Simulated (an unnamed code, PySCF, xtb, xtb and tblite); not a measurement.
Conformational energy of acetic acid, SMILES CC(=O)O, singlet. Scanned: dihedral O4–C2–O3–H8; all other coordinates were relaxed at B3LYP-D3(BJ)/def2-SVP. Points at φ and −φ are mirror images.

Atom numbering (GFN2-xTB optimised geometry, Å):
```
8

C     -0.9545    -0.1551     0.0169
C      0.4565     0.3124    -0.1937
O      1.3325    -0.4403     0.4878
O      0.7990     1.2377    -0.8770
H     -1.6390     0.4703    -0.5468
H     -1.0403    -1.1902    -0.3044
H     -1.1917    -0.1105     1.0770
H      2.2374    -0.1241     0.3401
```

Levels of theory: GFN2-xTB, on its own relaxed geometries (the stored frames are those of B3LYP-D3(BJ)/def2-SVP) (xtb and tblite); GFN1-xTB // B3LYP-D3(BJ)/def2-SVP (xtb); RHF/LANL2DZ = restricted Hartree-Fock/LANL2DZ // B3LYP-D3(BJ)/def2-SVP run with PySCF; CCSD(T)/cc-pVTZ = CCSD(T) on RHF/cc-pVTZ, frozen core // B3LYP-D3(BJ)/def2-SVP run with the unnamed code.

Energies relative to the lowest point of each profile, in kJ/mol; the last columns give the difference from CCSD(T):

```csv
φ / °,GFN2-xTB,GFN1-xTB,RHF/LANL2DZ,CCSD(T)/cc-pVTZ,GFN2-xTB − CCSD(T)/cc-pVTZ,GFN1-xTB − CCSD(T)/cc-pVTZ,RHF/LANL2DZ − CCSD(T)/cc-pVTZ
-160,28.9,33.8,34.8,26.2,2.7,7.6,8.6
-140,38.1,41.2,41.7,35.6,2.5,5.6,6.1
-120,49.2,49.4,48.7,46.8,2.4,2.6,1.9
-100,55.6,52.9,51.3,53.3,2.2,-0.4,-2.1
-80,51.3,47.8,46.0,50.1,1.1,-2.4,-4.1
-60,36.9,34.6,33.8,37.3,-0.3,-2.6,-3.5
-40,19.2,18.3,18.2,20.0,-0.9,-1.7,-1.9
-20,5.2,5.1,5.1,5.6,-0.4,-0.5,-0.5
0,0.0,0.0,0.0,0.0,0.0,0.0,0.0
20,5.2,5.1,5.1,5.6,-0.4,-0.5,-0.5
40,19.2,18.3,18.2,20.0,-0.9,-1.7,-1.9
60,36.9,34.6,33.8,37.3,-0.3,-2.6,-3.5
80,51.3,47.8,46.0,50.1,1.1,-2.4,-4.1
100,55.6,52.9,51.3,53.3,2.2,-0.4,-2.1
120,49.2,49.4,48.7,46.8,2.4,2.6,1.9
140,38.1,41.2,41.7,35.6,2.5,5.6,6.1
160,28.9,33.8,34.8,26.2,2.7,7.6,8.6
180,25.4,30.8,31.9,22.4,3.0,8.4,9.5
```

GFN2-xTB is furthest from CCSD(T)/cc-pVTZ at 180 (3.0 kJ/mol, above); its mean absolute difference over the points is 1.6 kJ/mol.

GFN1-xTB is furthest from CCSD(T)/cc-pVTZ at 180 (8.4 kJ/mol, above); its mean absolute difference over the points is 3.1 kJ/mol.

RHF/LANL2DZ is furthest from CCSD(T)/cc-pVTZ at 180 (9.5 kJ/mol, above); its mean absolute difference over the points is 3.7 kJ/mol.
